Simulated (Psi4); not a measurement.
# UDSD-PBEP86/def2-TZVP (density fitting for correlation) run of BCl2 (SMILES Cl[B]Cl), part 2 of 2

Psi4 1.11.

**3. The singlet cation, same level**

The input, bcl2.xyz:

```xyz
3
BCl2
Cl     0.371500    -1.525600     0.030000
B     -0.463900    -0.050300    -0.256900
Cl     0.081500     1.511100     0.213700
```

The input, job.py:

```python
import psi4

psi4.set_memory('1600 MB')
psi4.set_num_threads(1)
psi4.core.set_output_file('run.log', False)

with open('bcl2.xyz') as f:
    atoms = ''.join(f.readlines()[2:])
geom = psi4.geometry('1 1\n' + atoms + 'symmetry c1')

options = {'basis': 'def2-TZVP', 'puream': True, 'e_convergence': 1e-09, 'd_convergence': 1e-08, 'scf_type': 'pk', 'dft_radial_points': 99, 'dft_spherical_points': 590, 'num_frozen_docc': 11}
psi4.set_options(options)

E, wfn = psi4.energy("dsd-pbep86", molecule=geom, return_wfn=True)
print(f'dsd-pbep86 energy: {E:.10f} Eh')
```

Run with:

```
$ python job.py
```

run.log:

```text
=> Loading Basis Set <=

    Name: DEF2-TZVP
    Role: ORBITAL
    Keyword: BASIS

         ---------------------------------------------------------
                                   SCF
                              RKS Reference
                        1 Threads,   1525 MiB Core
         ---------------------------------------------------------

  ==> Geometry <==

    Molecular point group: c1
    Full point group: Cs

    Geometry (in Angstrom), charge = 1, multiplicity = 1:

       Center              X                  Y                   Z               Mass
    ------------   -----------------  -----------------  -----------------  -----------------
         CL           0.190857587496    -1.519840133222    -0.000000000000    34.968852682000
         B           -0.680356305441    -0.037375559361     0.000000000000    11.009305360000
         CL           0.023340184113     1.531607146277    -0.000000000000    34.968852682000

  Running in c1 symmetry.

  Rotational constants: A =      2.84948  B =      0.10323  C =      0.09963 [cm^-1]
  Rotational constants: A =  85425.26624  B =   3094.90399  C =   2986.69779 [MHz]
  Nuclear repulsion =  102.359078461763858

  Charge       = 1
  Multiplicity = 1
  Electrons    = 38
  Nalpha       = 19
  Nbeta        = 19

  ==> Algorithm <==

  SCF Algorithm Type is PK.
  DIIS enabled.
  MOM disabled.
  Fractional occupation disabled.
  Guess Type is SAD.
  Energy threshold   = 1.00e-09
  Density threshold  = 1.00e-08
  Integral threshold = 1.00e-12

  ==> Primary Basis <==

  Basis Set: DEF2-TZVP
    Blend: DEF2-TZVP
    Number of shells: 37
    Number of basis functions: 105
    Number of Cartesian functions: 120
    Spherical Harmonics?: true
    Max angular momentum: 3

  ==> DFT Potential <==

   => LibXC <=

    Version 7.1.2

   => Composite Functional: DSD-PBEP86 <=

    DSD-PBEP86 SCS Double Hybrid XC Functional (not dispersion corrected)

    Deriv               =              1
    GGA                 =           TRUE
    Meta                =          FALSE

    Exchange Hybrid     =           TRUE
    MP2 Hybrid          =           TRUE

   => Exchange Functionals <=

    0.2800     XC_GGA_X_PBE

   => Exact (HF) Exchange <=

    0.7200               HF

   => Correlation Functionals <=

    0.4400     XC_GGA_C_P86

   => MP2 Correlation <=

    MP2 SCS Hybrid      =           TRUE
    MP2 OS Alpha        =       0.510000
    MP2 SS Alpha        =       0.360000

   => LibXC Density Thresholds  <==

    XC_GGA_C_P86:  1.00E-15
    XC_GGA_X_PBE:  1.00E-15

   => Molecular Quadrature <=

    Radial Scheme          =       TREUTLER
    Pruning Scheme         =           NONE
    Nuclear Scheme         =       TREUTLER

    Blocking Scheme        =         OCTREE
    BS radius alpha        =              1
    Pruning alpha          =              1
    Radial Points          =             99
    Spherical Points       =            590
    Total Points           =         166081
    Total Blocks           =           1330
    Max Points             =            256
    Max Functions          =            100
    Weights Tolerance      =       1.00E-15

  ==> Integral Setup <==

  Using in-core PK algorithm.
   Calculation information:
      Number of atoms:                   3
      Number of AO shells:              37
      Number of primitives:             74
      Number of atomic orbitals:       120
      Number of basis functions:       105

      Integral cutoff                 1.00e-12
      Number of threads:                 1

  Performing in-core PK
  Using 30974790 doubles for integral storage.
  We computed 216812 shell quartets total.
  Whereas there are 247456 unique shell quartets.

  ==> DiskJK: Disk-Based J/K Matrices <==

    J tasked:                  Yes
    K tasked:                  Yes
    wK tasked:                  No
    Memory [MiB]:              927
    Schwarz Cutoff:          1E-12

  Cached 50.0% of DFT collocation blocks in 0.195 [GiB].

  Minimum eigenvalue in the overlap matrix is 1.6940846838E-03.
  Reciprocal condition number of the overlap matrix is 3.6218711291E-04.
    Using symmetric orthogonalization.

  ==> Pre-Iterations <==

  SCF Guess: Superposition of Atomic Densities via on-the-fly atomic UHF (no occupation information).

   -------------------------
    Irrep   Nso     Nmo
   -------------------------
     A        105     105
   -------------------------
    Total     105     105
   -------------------------

  ==> Iterations <==

                        Total Energy        Delta E     RMS |[F,P]|

   @RKS iter SAD:  -944.10726841169026   -9.44107e+02   0.00000e+00
   @RKS iter   1:  -943.99253369302824    1.14735e-01   2.91162e-03 ADIIS/DIIS
   @RKS iter   2:  -944.00466118226075   -1.21275e-02   2.46086e-03 ADIIS/DIIS
   @RKS iter   3:  -944.03892829400922   -3.42671e-02   3.79716e-04 ADIIS/DIIS
   @RKS iter   4:  -944.03992067654053   -9.92383e-04   6.58222e-05 DIIS
   @RKS iter   5:  -944.04000799051573   -8.73140e-05   2.19641e-05 DIIS
   @RKS iter   6:  -944.04001393918372   -5.94867e-06   5.86680e-06 DIIS
   @RKS iter   7:  -944.04001444777305   -5.08589e-07   9.89753e-07 DIIS
   @RKS iter   8:  -944.04001445812730   -1.03543e-08   2.66573e-07 DIIS
   @RKS iter   9:  -944.04001445910433   -9.77025e-10   6.84195e-08 DIIS
   @RKS iter  10:  -944.04001445919641   -9.20863e-11   1.97054e-08 DIIS
   @RKS iter  11:  -944.04001445920460   -8.18545e-12   5.61420e-09 DIIS
  Energy and wave function converged.

  ==> Post-Iterations <==

   Electrons on quadrature grid:
      Ntotal   =   37.9999999137 ; deviation = -8.634e-08

    Orbital Energies [Eh]
    ---------------------

    Doubly Occupied:

       1A   -103.980015     2A   -103.980007     3A    -10.481805
       4A    -10.481791     5A     -8.046659     6A     -8.046650
       7A     -8.043247     8A     -8.043238     9A     -8.043022
      10A     -8.043012    11A     -7.775581    12A     -1.326441
      13A     -1.289111    14A     -0.886938    15A     -0.804497
      16A     -0.740975    17A     -0.740809    18A     -0.685161
      19A     -0.674414

    Virtual:

      20A     -0.327008    21A     -0.242015    22A     -0.079277
      23A     -0.073734    24A     -0.046010    25A     -0.015070
      26A     -0.012534    27A     -0.008173    28A      0.124915
      29A      0.126690    30A      0.151876    31A      0.155350
      32A      0.162296    33A      0.235275    34A      0.242076
      35A      0.246646    36A      0.280375    37A      0.290536
      38A      0.327439    39A      0.346806    40A      0.373420
      41A      0.450673    42A      0.457036    43A      0.521530
      44A      0.548890    45A      0.574167    46A      0.627848
      47A      0.667609    48A      0.679087    49A      0.776023
      50A      0.795196    51A      0.877796    52A      0.879142
      53A      0.951432    54A      0.974783    55A      1.461339
      56A      1.468768    57A      1.479539    58A      1.546487
      59A      1.555252    60A      1.581050    61A      1.629542
      62A      1.681697    63A      1.698531    64A      1.699694
      65A      1.736815    66A      1.737874    67A      1.738504
      68A      1.754504    69A      1.756688    70A      1.787776
      71A      1.853109    72A      1.862653    73A      1.936971
      74A      1.944549    75A      2.014402    76A      2.017830
      77A      2.023695    78A      2.036775    79A      2.075659
      80A      2.158777    81A      2.170862    82A      2.182398
      83A      2.185336    84A      2.199566    85A      2.234986
      86A      2.359440    87A      2.369939    88A      2.385665
      89A      2.502717    90A      2.572602    91A      2.831947
      92A      2.865901    93A      2.890758    94A      3.050692
      95A      3.208500    96A      3.244966    97A     10.935730
      98A     10.951593    99A     10.964578   100A     10.997673
     101A     11.379389   102A     11.462700   103A     14.167459
     104A     25.079522   105A     25.256209

    Final Occupation by Irrep:
              A
    DOCC [    19 ]
    NA   [    19 ]
    NB   [    19 ]

  @RKS Final Energy:  -944.04001445920460

   => Energetics <=

    Nuclear Repulsion Energy =            102.3590784617638576
    One-Electron Energy =               -1496.4732539312292374
    Two-Electron Energy =                 467.1324747354446458
    DFT Exchange-Correlation Energy =     -17.0583137251839148
    Empirical Dispersion Energy =           0.0000000000000000
    VV10 Nonlocal Energy =                  0.0000000000000000
    Total Energy =                       -944.0400144592045990

Computation Completed

Properties will be evaluated at   0.000000,   0.000000,   0.000000 [a0]

Properties computed using the SCF density matrix

 Multipole Moments:

 ------------------------------------------------------------------------------------
     Multipole            Electronic (a.u.)      Nuclear  (a.u.)        Total (a.u.)
 ------------------------------------------------------------------------------------

 L = 1.  Multiply by 2.5417464519 to convert [e a0] to [Debye]
 Dipole X            :         -1.2508810            0.4527417           -0.7981393
 Dipole Y            :         -0.0688058            0.0248715           -0.0439343
 Dipole Z            :         -0.0000000           -0.0000000           -0.0000000
 Magnitude           :                                                    0.7993476

 ------------------------------------------------------------------------------------

	total time  =         10 seconds =       0.17 minutes

   => Loading Basis Set <=

    Name: (DEF2-TZVP AUX)
    Role: RIFIT
    Keyword: DF_BASIS_MP2

	 --------------------------------------------------------
	                          DF-MP2
	      2nd-Order Density-Fitted Moller-Plesset Theory
	              RMP2 Wavefunction,   1 Threads

	 --------------------------------------------------------

   => Auxiliary Basis Set <=

  Basis Set: (DEF2-TZVP AUX)
    Blend: DEF2-TZVP-RI
    Number of shells: 80
    Number of basis functions: 302
    Number of Cartesian functions: 387
    Spherical Harmonics?: true
    Max angular momentum: 4

	 --------------------------------------------------------
	                 NBF =   105, NAUX =   302
	 --------------------------------------------------------
	   CLASS    FOCC     OCC    AOCC    AVIR     VIR    FVIR
	   PAIRS      11      19       8      86      86       0
	 --------------------------------------------------------

	-----------------------------------------------------------
	 ==================> DF-MP2 Energies <====================
	-----------------------------------------------------------
	 Reference Energy          =    -944.0400144592045990 [Eh]
	 Singles Energy            =      -0.0000000000000000 [Eh]
	 Same-Spin Energy          =      -0.1295766193086857 [Eh]
	 Opposite-Spin Energy      =      -0.3750711319675004 [Eh]
	 Correlation Energy        =      -0.5046477512761860 [Eh]
	 Total Energy              =    -944.5446622104807375 [Eh]
	-----------------------------------------------------------
	 ================> DF-SCS-MP2 Energies <==================
	-----------------------------------------------------------
	 SCS Same-Spin Scale       =       0.3600000000000000 [-]
	 SCS Opposite-Spin Scale   =       0.5100000000000000 [-]
	 SCS Same-Spin Energy      =      -0.0466475829511268 [Eh]
	 SCS Opposite-Spin Energy  =      -0.1912862773034252 [Eh]
	 SCS Correlation Energy    =      -0.4932775647972290 [Eh]
	 SCS Total Energy          =    -944.5332920240018666 [Eh]
	-----------------------------------------------------------

    DSD-PBEP86 Energy Summary
    -------------------------
    DFT Reference Energy                  =  -944.0400144592045990
    Scaled MP2 Correlation                =    -0.2379338602545520
    @Final double-hybrid DFT total energy =  -944.2779483194591421

	total time  =          0 seconds =       0.00 minutes
```

Standard output:

```text
dsd-pbep86 energy: -944.2779483195 Eh
```

Wall time 12 s (1 thread of Intel Xeon Platinum 8259CL at 2.50GHz (Skylake/Cascade Lake), shared host); peak memory 0.65 GiB.

**4. Results**

What follows sums up all 2 parts.

Level: UDSD-PBEP86/def2-TZVP (density fitting for correlation), 11 core orbitals frozen.

```
                                                              quantity          value
                                            doublet BCl2: total energy  -944.59981 Eh
doublet BCl2: HOMO energy (SCF part's orbitals) (highest over α and β)       -8.64 eV
 doublet BCl2: LUMO energy (SCF part's orbitals) (lowest over α and β)        0.22 eV
                                                    doublet BCl2: ⟨S²⟩          0.755
                                          singlet cation: total energy  -944.27795 Eh
                     singlet cation: HOMO energy (SCF part's orbitals)      -18.35 eV
                     singlet cation: LUMO energy (SCF part's orbitals)       -8.90 eV
                   singlet cation: HOMO–LUMO gap (SCF part's orbitals)        9.45 eV
                    vertical ionisation energy (to the singlet cation)       8.758 eV
```

The vertical ionisation energy comes to 8.76 eV (845 kJ/mol). 
